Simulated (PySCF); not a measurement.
Point-charge models of `B1C=CC=C1` (borole) against its computed dipole.

Coordinates (PBE0-D3(BJ)/def2-TZVP, Å) and charges (e) from the PBE0/pcSseg-2 density (PySCF):

```tsv
atom	x	y	z	Mulliken	IAO	Hirshfeld	ESP-fitted
B1	-0.110	1.245	0.050	+0.4303	+0.1841	+0.1736	+0.5631
C2	-1.270	0.214	-0.230	-0.2745	-0.3081	-0.1351	-0.4627
C3	-0.687	-0.987	-0.279	+0.0246	-0.1001	-0.0246	-0.0154
C4	0.804	-0.895	-0.067	+0.0236	-0.1007	-0.0250	-0.0047
C5	1.200	0.368	0.119	-0.2737	-0.3076	-0.1349	-0.4635
H6	-0.202	2.426	0.199	-0.0720	+0.0105	-0.0562	-0.1682
H7	-2.333	0.371	-0.357	+0.0372	+0.1573	+0.0462	+0.1635
H8	-1.182	-1.939	-0.448	+0.0338	+0.1537	+0.0550	+0.1140
H9	1.437	-1.777	-0.070	+0.0337	+0.1537	+0.0550	+0.1114
H10	2.229	0.655	0.291	+0.0371	+0.1572	+0.0462	+0.1625
```

Q: Compute μ = Σ q r for each scheme (1 e·Å = 4.803 D) and compare with the dipole of the full density.

A: The full density gives (0.08, -1.00, -0.10) D, 1.01 D in size; dipole vectors point from the negative to the positive end.

| scheme | μx | μy | μz | size (D) | share of the full size (%) | angle to the full dipole (°) |
| --- | --- | --- | --- | --- | --- | --- |
| Mulliken | -0.03 | 0.33 | 0.04 | 0.33 | 33 | 178 |
| IAO | 0.05 | -0.70 | -0.05 | 0.70 | 69 | 2 |
| Hirshfeld | 0.04 | -0.52 | -0.05 | 0.53 | 52 | 0 |
| ESP-fitted | 0.08 | -1.01 | -0.09 | 1.01 | 100 | 1 |

Q: Which set comes closest?

A: Length of the difference vector: ESP-fitted 0.01 D, IAO 0.31 D, Hirshfeld 0.48 D, Mulliken 1.35 D. Closest: ESP-fitted. The schemes that divide the density aren't constrained to reproduce the dipole.

Q: What is left for the Hirshfeld atoms' own dipoles?

A: The shares of the density sum to the whole, so what Σ q r misses lies in dipoles about the nuclei. The atomic dipoles sum to (0.08, -1.00, -0.10) − (0.04, -0.52, -0.05) = (0.04, -0.48, -0.05) D, 0.48 D in size.

Q: With the origin at the mean of the coordinates, (-0.011, -0.032, -0.079) Å, which are the largest single terms, by size, of the ESP-fitted dipole along the direction of the full one?

A: B1 -3.48, H6 +2.00, H8 +1.01, H9 +0.98, C5 +0.73 D; all 10 atoms together +1.01 D. The single terms depend on the origin, their sum doesn't.

Q: Give the size of the full dipole in other units.

A: 1.01 D = 0.398 au = 0.211 e·Å = 3.37 × 10⁻³⁰ C·m.

Geometry: PBE0-D3(BJ)/def2-TZVP; no solvent, vibrations or thermal averaging.

Time and hardware: the PBE0/pcSseg-2 NMR shielding run behind this (10 atoms in its input) took 25 s of wall time on one thread of Intel Xeon Platinum 8488C, with a peak memory of 1.1 GiB. The host was shared, so the time is rough.
